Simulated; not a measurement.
System: cubic perovskite KNbO₃ (cubic high-temperature phase). Method: HSE06+SOC (PAW).

Run with plane-wave cutoff 460 eV, 6×6×6 k mesh, Fermi–Dirac smearing 0.01 eV, PAW data made under PBE.

Cell (measured lattice):

```
CELL_PARAMETERS angstrom
      4.02000     0.00000     0.00000
      0.00000     4.02000     0.00000
      0.00000     0.00000     4.02000
ATOMIC_POSITIONS crystal
  K  0.00000 0.00000 0.00000
  Nb 0.50000 0.50000 0.50000
  O  0.50000 0.00000 0.50000
  O  0.00000 0.50000 0.50000
  O  0.50000 0.50000 0.00000
```

Predict the band gap and smallest direct gap on the k points sampled.


- band gap: 2.73 eV (on the SCF k mesh) (indirect)
- smallest direct gap on the k points sampled: 3.41 eV

Note: held by symmetry at 0 K, a high-temperature phase can be a saddle point; cell and atoms aren't relaxed at this level (pressure -5.5 GPa).
